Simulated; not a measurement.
C4H5ClO can be A, `OC1=C(CCl)C1`, or B, `CC(=C=O)CCl`.

Computed with an electronic-structure code on PBE0-D4/def2-TZVP structures; ΔE is electronic, products minus reactants. CCSD(T)/CBS adds triple-zeta CCSD(T) − MP2 to the extrapolated MP2 energy (def2 sets, frozen cores). DFT in def2-TZVPP. B3LYP here is the variant with VWN-RPA as its local correlation; programs differ in this. One conformer a species, not always the lowest.

A:

```xyz
11

O    -1.326    1.679    0.993
C    -0.792    0.598    0.442
C     0.201    0.051   -0.168
C     1.542    0.045   -0.733
Cl    2.668   -0.978    0.239
C    -1.004   -0.830    0.138
H    -2.211    1.463    1.304
H     1.970    1.046   -0.751
H     1.561   -0.379   -1.737
H    -1.680   -1.127   -0.669
H    -0.929   -1.570    0.940
```

B:

```xyz
11

C     1.0029   -0.3548    0.8840
C    -0.2910   -0.0577    0.1816
C    -1.4113    0.0727    0.8543
O    -2.4029    0.1671    1.4450
C    -0.3194    0.1628   -1.2834
Cl    0.4995    1.7036   -1.7704
H     0.8611   -0.4901    1.9562
H     1.7094    0.4664    0.7352
H     1.4538   -1.2683    0.4850
H     0.2282   -0.6212   -1.8067
H    -1.3303    0.2195   -1.6808
```

Problem. Which isomer does CCSD(T)/CBS put lower? Give the gap. (Estimate.)

Solution. The calculation gave: B, by 40.5 kcal/mol.

Problem. Give E(B) − E(A) in kcal/mol with B2PLYP, CCSD/def2-TZVPP, B3LYP-D4, PBE-D4, ωB97M-V, B3LYP, PBE0-D4. (An estimate is asked.)

Solution. The calculation gave: B2PLYP -43.1, CCSD/def2-TZVPP -41.2, B3LYP-D4 -43.3, PBE-D4 -40.0, ωB97M-V -40.9, B3LYP -42.8, PBE0-D4 -38.6. None reverses the order clearly.

Largest T1 diagnostic: 0.013.

In def2-TZVPP, CCSD(T) changes the Hartree–Fock value by +3.3 kcal/mol (the triples alone add −0.4 kcal/mol) and MP2 changes it by +3.9 kcal/mol. From PBE to PBE0 (25 % exact exchange), in def2-TZVPP and without D4, E(B) − E(A) moves by +1.4 kcal/mol.

Wall times of runs on species here (11 atoms): PBE-D4/def2-TZVPP single point (2 runs), 2.7 to 2.8 s each; PBE0-D4/def2-TZVPP single point (2 runs), 3.2 to 3.3 s each; B3LYP-D4/def2-TZVPP single point (2 runs), 5.5 s each; wB97M-V/def2-TZVPP single point (2 runs), 12 to 13 s each; PBE0-D4/def2-TZVP relaxation (2 runs), 31 to 37 s each; CCSD(T)/def2-TZVPP single point (2 runs), 4.3 to 4.4 min each. They ran on 4 threads of Arm Neoverse V1. The hosts were shared, and the program was a development build.
